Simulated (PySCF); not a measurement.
**C4H12N2 (1,2-butanediamine) at 6 levels**

We compute a comparison of 6 runs (BLYP/6-31G*, PBE/6-31G*, SVWN5/6-31G*, TPSS/6-31G*, revPBE/6-31G*, CCSD(T)/6-31G*) of C4H12N2 (1,2-butanediamine). The job is set up through a Python script.

The results are computed with PySCF 2.14.0.

### 1 Starting point

The species is C4H12N2 (18 atoms), meant as a singlet with charge 0. SMILES: `CCC(N)CN`. Geometry: relaxed at GFN2-xTB. This is one conformer, not always the lowest.

Some bond lengths: C1–C2 1.523 Å, C2–C3 1.530 Å, C3–N4 1.456 Å, C3–C5 1.549 Å, C5–N6 1.452 Å, C1–H7 1.087 Å, C1–H8 1.086 Å, C1–H9 1.087 Å, C2–H10 1.093 Å, C2–H11 1.092 Å, C3–H12 1.098 Å, N4–H13 1.014 Å, N4–H14 1.015 Å, C5–H15 1.095 Å, C5–H16 1.093 Å, N6–H17 1.015 Å. Some angles: C1–C2–C3 111.8°, C2–C3–N4 109.0°, C2–C3–C5 110.4°, N4–C3–C5 113.3°, C3–C5–N6 115.2°, C1–C2–H10 109.5°, C1–C2–H11 109.9°, C3–C2–H10 108.7°, C3–C2–H11 109.1°, C2–C1–H7 110.5°.

### 2 The energy at BLYP/6-31G(d) (spherical functions) (run 1)

Input file job.py:

```python
from pyscf import gto, dft

mol = gto.M(
    atom='''
C     -2.157255     3.982900    -0.185892
C     -2.132518     1.186748     0.498434
C      0.289657    -0.114839    -0.397920
N      2.447668     1.059532     0.840116
C      0.125497    -3.001906     0.056295
N      2.256843    -4.455294    -0.879176
H     -3.819174     4.902044     0.598552
H     -0.473546     4.893125     0.555655
H     -2.179119     4.221648    -2.226664
H     -2.275608     0.976970     2.547615
H     -3.758627     0.241242    -0.348825
H      0.520242     0.219208    -2.433627
H      4.089537     0.281758     0.228487
H      2.337799     0.791550     2.736853
H     -0.028251    -3.360349     2.088525
H     -1.574350    -3.739296    -0.855271
H      2.444417    -4.212691    -2.772814
H      3.886808    -3.872370    -0.050305
''',
    max_memory=1860,
    charge=0,
    verbose=4,
    basis='6-31g*',
    unit='bohr',
    spin=0,
)

myscf = dft.RKS(mol, xc='blyp')
myscf.grids.level = 5
myscf.conv_tol = 1e-10
myscf.kernel()
if not myscf.converged:
    myscf = myscf.newton().run(myscf.mo_coeff, myscf.mo_occ)

e_final = myscf.e_tot
print('E(%s) = %.9f' % ('BLYP', e_final))
```

On the command line:

```sh
$ OMP_NUM_THREADS=1 python job.py
```

The program printed:

```text
PySCF version 2.14.0

[... 90 lines left out ...]
converged SCF energy = -268.973409527787
E(BLYP) = -268.973409528
```

Wall time 50 s (1 thread of Intel Xeon at 2.70GHz, shared host); peak memory 0.58 GiB.

### 3 A single-point energy at PBE/6-31G(d) (spherical functions) (run 2)

Input file run.py:

```python
from pyscf import gto, dft

mol = gto.M(
    atom=[
    ('C', (-1.141570, 2.107660, -0.098370)),
    ('C', (-1.128480, 0.628000, 0.263760)),
    ('C', (0.153280, -0.060770, -0.210570)),
    ('N', (1.295250, 0.560680, 0.444570)),
    ('C', (0.066410, -1.588540, 0.029790)),
    ('N', (1.194270, -2.357640, -0.465240)),
    ('H', (-2.021020, 2.594050, 0.316740)),
    ('H', (-0.250590, 2.589330, 0.294040)),
    ('H', (-1.153140, 2.234000, -1.178300)),
    ('H', (-1.204200, 0.516990, 1.348140)),
    ('H', (-1.988980, 0.127660, -0.184590)),
    ('H', (0.275300, 0.116000, -1.287820)),
    ('H', (2.164090, 0.149100, 0.120910)),
    ('H', (1.237110, 0.418870, 1.448280)),
    ('H', (-0.014950, -1.778220, 1.105200)),
    ('H', (-0.833110, -1.978750, -0.452590)),
    ('H', (1.293530, -2.229260, -1.467310)),
    ('H', (2.056810, -2.049170, -0.026620)),
],
    max_memory=1860,
    spin=0,
    charge=0,
    basis='6-31g*',
    verbose=3,
)

ks = dft.RKS(mol)
ks.xc = 'pbe'
ks.grids.level = 5
ks.conv_tol = 1e-10
ks.kernel()
if not ks.converged:
    ks = ks.newton().run(ks.mo_coeff, ks.mo_occ)

etot = ks.e_tot
print('E(%s) = %.9f' % ('PBE', etot))
```

On the command line:

```sh
$ OMP_NUM_THREADS=1 python run.py
```

The program printed:

```text
converged SCF energy = -268.764322022128
E(PBE) = -268.764322022
```

Run time: 48 s. Hardware: 1 thread of Intel Xeon at 2.70GHz, shared host; peak memory 0.58 GiB.

Runs 3 to 4 aren't shown in full; the table further down has their settings and results.

### 4 A single-point energy at revPBE/6-31G(d) (spherical functions) (run 5)

Input file calc.py:

```python
from pyscf import gto, dft

mol = gto.M(
    atom='''
C     -2.157255     3.982900    -0.185892
C     -2.132518     1.186748     0.498434
C      0.289657    -0.114839    -0.397920
N      2.447668     1.059532     0.840116
C      0.125497    -3.001906     0.056295
N      2.256843    -4.455294    -0.879176
H     -3.819174     4.902044     0.598552
H     -0.473546     4.893125     0.555655
H     -2.179119     4.221648    -2.226664
H     -2.275608     0.976970     2.547615
H     -3.758627     0.241242    -0.348825
H      0.520242     0.219208    -2.433627
H      4.089537     0.281758     0.228487
H      2.337799     0.791550     2.736853
H     -0.028251    -3.360349     2.088525
H     -1.574350    -3.739296    -0.855271
H      2.444417    -4.212691    -2.772814
H      3.886808    -3.872370    -0.050305
''',
    unit='bohr',
    spin=0,
    max_memory=1860,
    basis='6-31g*',
    verbose=4,
)

mf = dft.RKS(mol, xc='revpbe')
mf.grids.level = 5
mf.conv_tol = 1e-10
mf.kernel()
if not mf.converged:
    mf = mf.newton().run(mf.mo_coeff, mf.mo_occ)

energy = mf.e_tot
print(f'total energy: {energy:.8f} hartree')
```

On the command line:

```sh
$ OMP_NUM_THREADS=1 python calc.py
```

The program printed:

```text
PySCF version 2.14.0

[... 90 lines left out ...]
converged SCF energy = -269.039975782077
total energy: -269.03997578 hartree
```

Wall time 51 s (1 thread of Intel Xeon at 2.70GHz, shared host); peak memory 0.59 GiB.

### 5 A single-point energy at CCSD(T)/6-31G(d) (spherical functions) (run 6)

Input file start.xyz:

```xyz
18

C     -1.141570     2.107660    -0.098370
C     -1.128480     0.628000     0.263760
C      0.153280    -0.060770    -0.210570
N      1.295250     0.560680     0.444570
C      0.066410    -1.588540     0.029790
N      1.194270    -2.357640    -0.465240
H     -2.021020     2.594050     0.316740
H     -0.250590     2.589330     0.294040
H     -1.153140     2.234000    -1.178300
H     -1.204200     0.516990     1.348140
H     -1.988980     0.127660    -0.184590
H      0.275300     0.116000    -1.287820
H      2.164090     0.149100     0.120910
H      1.237110     0.418870     1.448280
H     -0.014950    -1.778220     1.105200
H     -0.833110    -1.978750    -0.452590
H      1.293530    -2.229260    -1.467310
H      2.056810    -2.049170    -0.026620
```

Input file run.py:

```python
from pyscf import gto, cc

molecule = gto.Mole()
molecule.atom = 'start.xyz'
molecule.max_memory = 1860
molecule.verbose = 4
molecule.basis = '6-31g*'
molecule.build()

myscf = molecule.RHF()
myscf.conv_tol = 1e-10
myscf.kernel()
if not myscf.converged:
    myscf = myscf.newton().run(myscf.mo_coeff, myscf.mo_occ)

mycc = cc.CCSD(myscf, frozen=6)
mycc.kernel()
e_t = mycc.ccsd_t()
energy = mycc.e_tot + e_t
print('E = %.10f Eh' % energy)
```

On the command line:

```sh
$ OMP_NUM_THREADS=1 python run.py
```

The program printed:

```text
PySCF version 2.14.0

[... 74 lines left out ...]
converged SCF energy = -267.333992543044
[... 12 lines left out ...]
Init t2, MP2 energy = -268.181882124281  E_corr(MP2) -0.847889581237692
[... 12 lines left out ...]
CCSD converged
[... 2 lines left out ...]
E = -268.2754004947 Eh
```

Wall time 2.2 min (1 thread of Intel Xeon at 2.70GHz, shared host); peak memory 1 GiB.

### 6 The series

| run | level | integration grid | frozen core orbitals | energy (Eh) | dipole moment (D) of the reference | HOMO energy (eV) | LUMO energy (eV) | wall time |
| --- | --- | --- | --- | --- | --- | --- | --- | --- |
| 1 | BLYP/6-31G* (spherical functions) | 5 | – | -268.973410 | 0.52 | -4.51 | 1.14 | 50 s |
| 2 | PBE/6-31G* (spherical functions) | 5 | – | -268.764322 | 0.53 | -4.65 | 1.12 | 48 s |
| 3 | SVWN5/6-31G* (spherical functions) | 5 | – | -266.711406 | 0.54 | -4.75 | 0.87 | 28 s |
| 4 | TPSS/6-31G* (spherical functions) | 5 | – | -269.170096 | 0.48 | -4.77 | 1.42 | 91 s |
| 5 | revPBE/6-31G* (spherical functions) | 5 | – | -269.039976 | 0.52 | -4.61 | 1.26 | 51 s |
| 6 | CCSD(T)/6-31G* (spherical functions) | – | 6 | -268.275400 | 0.42 | -9.85 | 5.58 | 2.2 min |

### 7 What came out

| quantity | value |
| --- | --- |
| run 6: total energy | -268.27540 Eh |
| run 6: dipole moment (Hartree–Fock density) | 0.42 D |
| run 6: HOMO energy (Hartree–Fock orbitals) | -9.85 eV |
| run 6: LUMO energy (Hartree–Fock orbitals) | 5.58 eV |
| run 6: HOMO–LUMO gap (Hartree–Fock orbitals) | 15.43 eV |
| run 6: correlation energy (6 core orbitals frozen) | -941.4 mEh |
| run 6: (T) correction | -24.27 mEh |
| run 6: T1 diagnostic | 0.008 |

What this shows: Over runs 1, 2, 3, 4, 5 the dipole moment (its size) runs from 0.48 D (TPSS/6-31G*) to 0.54 D (SVWN5/6-31G*). Over runs 1, 2, 3, 4, 5 the HOMO–LUMO gap runs from 5.62 eV (SVWN5/6-31G*) to 6.19 eV (TPSS/6-31G*). Totals of different functionals can't be ranked against each other. All runs together took 6.7 min, the longest 2.2 min.
